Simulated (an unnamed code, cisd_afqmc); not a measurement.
System: CH3O, charge 0, doublet. CH3O (SMILES C[O], doublet).
wB97X-D3(BJ)/def2-SVP geometry:
```
C
O 1 1.3597
H 1 1.1098 2 113.80
H 1 1.1098 3 110.82 2 129.77
H 1 1.1152 3 106.12 4 114.77
```
Charge 0, spin multiplicity 2.

Total energies in cc-pVTZ, 13 correlated electrons, 2 frozen orbitals. Radicals and triplets start from unrestricted determinants; spin-orbit coupling is neglected. Cores are frozen in correlated methods. No relativity. The Monte Carlo rows (phaseless AFQMC, CISD trial, step 0.005/hartree) carry one-sigma bars that omit the constraint's bias. Outlying blocks are dropped, and bars are widened where a walk drifts. Over all cases where full CI ran beside it in this data, AFQMC minus full CI had a median of +0.1 mEh and passed +0.4 mEh in a tenth of the cases.

```
method         program         energy (Eh)  minus AFQMC/CISD (mEh)
----------  ----------  ------------------  ----------------------
HF             unnamed          -114.46492             409.9 ± 0.2
MP2            unnamed          -114.83377              41.0 ± 0.2
CCSD           unnamed          -114.86162              13.2 ± 0.2
CCSD(T)        unnamed          -114.87441               0.4 ± 0.2
AFQMC/CISD  cisd_afqmc  -114.8748 ± 0.0002                     0.0
```

The unnamed code is a first-principles code.
